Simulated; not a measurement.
Debugging a ranking of conformers of C4H5NO, SMILES NCc1cc1=O (unnamed code through its Python package).

The script, `run_conformers.py`:
```python
# -*- coding: utf-8 -*-
'''Rank force-field conformers of C4H5NO by single points.'''

import dft as az
from rdkit import Chem
from rdkit.Chem import AllChem

SETTINGS = {
    'basis': 'cc-pVDZ',
    'xc': 'pbe',
    'cutoff_ev': 500,
}


def main():
    rd = Chem.AddHs(Chem.MolFromSmiles('NCc1cc1=O'))
    ids = list(AllChem.EmbedMultipleConfs(rd, numConfs=20, randomSeed=993, pruneRmsThresh=0.4))
    field = [energy for _, energy in AllChem.MMFFOptimizeMoleculeConfs(rd)]
    distinct = {round(e, 2): i for i, e in zip(ids, field)}
    chosen = sorted(distinct.items())[:4]
    found = []
    for force_field, index in chosen:
        system = az.Crystal.molecule()
        for atom, xyz in zip(rd.GetAtoms(), rd.GetConformer(index).GetPositions()):
            system = system.atom(atom.GetSymbol(), xyz.round(5).tolist())
        base = (
            system.calculation()
            .basis(gaussian=SETTINGS['basis'])  # atom-centred Gaussian functions
            .functional(SETTINGS['xc'])
            .basis(SETTINGS['cutoff_ev'])  # plane waves up to this kinetic energy
        )
        found.append(base.run().report['free_energy_ev'])
    print('conformer   MMFF (kcal/mol)   this level (eV)')
    for (force_field, index), e in zip(chosen, found):
        print(f'{index:9d} {force_field - chosen[0][0]:17.2f} {(e - min(found)):17.3f}')


if __name__ == '__main__':
    main()
```

```console
$ python run_conformers.py
Traceback (most recent call last):
  File "run_conformers.py", line 39, in <module>
    main()
    ~~~~^^
  File "run_conformers.py", line 32, in main
    found.append(base.run().report['free_energy_ev'])
                 ~~~~~~~~^^
  ...
dft.RefusalError: invalid value for `basis.gaussian`: such a run doesn't read basis.ecutwfc; remove what it names
```
(Library frames cut from the traceback.)

Why does it end like this?

The fault: a plane-wave cutoff beside a Gaussian basis. Mended:

```diff
--- before
+++ after
@@ -10,3 +10,2 @@
     'xc': 'pbe',
-    'cutoff_ev': 500,
 }
@@ -29,3 +28,2 @@
             .functional(SETTINGS['xc'])
-            .basis(SETTINGS['cutoff_ev'])  # plane waves up to this kinetic energy
         )
```

The mended script runs so:

Running `python run_conformers.py` prints:
```text
conformer   MMFF (kcal/mol)   this level (eV)
        2              0.00             0.060
        1              3.05             0.000
```

The conformers keep their force-field geometries. Finished in 6.6 s on 1 thread of Arm Neoverse V1, with other jobs on the host, peak memory 0.26 GiB.
